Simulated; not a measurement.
fcc Ir was calculated with PBE (PAW).

Run with plane-wave cutoff 500 eV, 14×20×1 k mesh (along the axes of the cell as run), Fermi–Dirac smearing 0.1 eV, scalar-relativistic PAW data made under PBE.

Task: What does this level give for the surface energy of the (110) face and work function of the (110) face?

Result: 
- surface energy of the (110) face = 2.91 J/m²
- work function of the (110) face = 4.96 eV

The slab of 12 atoms is relaxed and unreconstructed.

Spin–orbit coupling is not included.

Static lattice: no zero-point or thermal effects.

Computing time: around 50 core-minutes (rough).
